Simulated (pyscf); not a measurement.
`[SiH3][NH][NH][SiH3]` -> `[SiH3][N]=[N][SiH3]` + `[H][H]`, an elimination giving the cis form of the N=N product, for which the reaction energies hold (singlet surface; H–N, H–N broken, H–H formed). Structures and frequencies: ωB97X-D3(BJ)/def2-SVP in PySCF. Energies in kcal/mol from the reactant's lowest minimum found.

Small-basis levels: PySCF, no dispersion term, spherical d functions. AM1 to PM7: differences of heats of formation from MOPAC, which are fitted to 298 K values and so differ in kind from electronic energies by zero-point and thermal terms. GFN2-xTB: tblite. Cost: rough CPU time at the saddle relative to B3LYP/6-31G*, from one job on a shared machine.

| level | barrier | reaction energy | cost |
|---|---|---|---|
| HF/6-31G* | 152.2 | +58.1 | 0.08 |
| MP2/6-31G* | ___ | +51.3 | 0.09 |
| BP86/6-31G* | ___ | +45.7 | – |
| B3LYP/LANL2DZ | 127.5 | +60.3 | 0.7 |
| B3LYP/6-311+G** | 119.3 | +54.2 | 2 |
| B3LYP/def2-SVP | 118.2 | +55.4 | 1 |
| GFN2-xTB | 93.2 | +52.6 | – |
| PM6 | 134.1 | +14.9 | – |
| ωB97M-D3(BJ)/def2-TZVP | ___ | +57.8 | – |

**Question.** Fill in the missing entries.

**Answer.** 
- MP2/6-31G*, barrier: 132.3
- BP86/6-31G*, barrier: 105.9
- ωB97M-D3(BJ)/def2-TZVP, barrier: 126.4

The barrier runs from 93.2 (GFN2-xTB) to 152.2 kcal/mol (HF/6-31G*). ωB97M-D3(BJ)/def2-TZVP has limits of its own. The same reactants have a lower exit, to H₂N–SiH₂–NH–SiH₃ (barrier +62.9 kcal/mol at ωB97M-D3(BJ)/def2-TZVP, against +126.4 kcal/mol here). H₃Si–NH–NH–SiH₃ lies 60.4 kcal/mol over its isomer H₂N–SiH₂–NH–SiH₃ (electronic energy, ωB97M-D3(BJ)/def2-TZVP). One saddle was located; it need not be the lowest between these sides. The closed-shell solutions at both saddles and for H₃Si–N=N–SiH₃ are unstable towards spin polarisation; treat their single-reference values with care.
